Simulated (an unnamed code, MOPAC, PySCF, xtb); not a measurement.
Spectroscopic constants of Cu₂, closed-shell singlet (the spin of the measured ground state). No spin–orbit coupling. Cu is treated without relativity.

Constants: fifth-degree fit in 1/R to seven points, most abundant isotopes. Runs in def2 and cc sets follow the lowest solution found near the PBE0 minimum. The singlet is held restricted. HF and MP2 rows in def2 and cc sets belong to the determinant that coupled cluster picked by its CCSD energy.

Codes used: unnamed code (Gaussian basis) for Hartree–Fock, density functionals and correlated methods; MOPAC for PM6, PM7 (differences of heats of formation); PySCF for LANL2DZ rows; xtb for the GFN methods. Each number belongs to the level named beside it.

```
level                                r_e (Å)  ω_e (cm⁻¹)  α_e (cm⁻¹)  ω_e x_e (cm⁻¹)  D_e (eV)
-----------------------------------  -------  ----------  ----------  --------------  --------
PM6                                    2.264         487     0.00032             1.1         -
PM7                                    2.348         518     0.00027             1.1         -
GFN1-xTB                               2.215         348     0.00071             1.5         -
GFN2-xTB                               2.225         292     0.00040            0.39         -
SVWN5/def2-TZVPP                       2.192         283     0.00057             1.1      2.59
PBE/def2-TZVPP                         2.263         255     0.00058             1.0      2.10
BP86/LANL2DZ                           2.230         271     0.00067             1.2         -
r2SCAN/def2-TZVPP                      2.225         268     0.00058            0.98      2.02
B97M-V/def2-TZVPP                      2.269         244     0.00059            0.97      2.09
B3LYP/LANL2DZ                          2.260         256     0.00068             1.2         -
B3LYP/def2-TZVPP                       2.289         243     0.00058            0.96      1.81
PBE0/def2-TZVPP                        2.283         245     0.00057            0.93      1.78
BHLYP/def2-TZVPP                       2.316         231     0.00055            0.84      1.51
CAM-B3LYP/def2-TZVPP                   2.268         254     0.00055            0.91      1.74
wB97X-V/def2-TZVPP                     2.278         254     0.00052            0.82      1.79
wB97M-V/def2-TZVPP                     2.282         252     0.00052            0.82      1.94
B2PLYP/def2-TZVPP                      2.272         253     0.00056            0.95         -
MP2/def2-TZVPP                         2.246         271     0.00052            0.91         -
MP2/def2-QZVPP                         2.218         273     0.00051            0.74         -
MP2/CBS(def2-TZVPP, def2-QZVPP)        2.200         275     0.00049            0.59         -
SCS-MP2/def2-TZVPP                     2.273         257     0.00053            0.90         -
SCS-MP2/def2-QZVPP                     2.247         259     0.00051            0.73         -
CCSD/def2-TZVPP                        2.296         240     0.00055            0.91      1.61
CCSD/def2-QZVPP                        2.270         241     0.00054            0.74      1.72
CCSD(T)/def2-TZVPP                     2.275         249     0.00056            0.97      1.82
CCSD(T)/def2-QZVPP                     2.249         251     0.00055            0.81      1.95
CCSD(T)/CBS(def2-TZVPP, def2-QZVPP)    2.232         254     0.00053            0.67         -
```

D_e counts from each atom's lowest state at the same level, without counterpoise or zero-point energy.

Correlated levels freeze the inner cores; with def2 sets outer-core shells near the valence are correlated too. CBS(a, b) extrapolates the correlation energy as X⁻³ and adds the Hartree–Fock energy of set b. Rows in LANL2DZ carry no dispersion term and start afresh at each structure. LANL2DZ brings its own core potentials from Na on. The state that PM6, PM7 reach isn't checked; PM7 holds dispersion and hydrogen-bond terms.

Measured for the ground state: r_e 2.2197 Å, ω_e x_e 1.025 cm-1, B_e 0.10874 cm-1, α_e 0.000614 cm-1 [Huber and Herzberg (1979), NIST Chemistry WebBook]. ω_e 266.5 cm-1, D_0 2.029 ± 0.022 eV [compilation of Schultz, Zhao and Truhlar].

The unnamed code is a first-principles code.
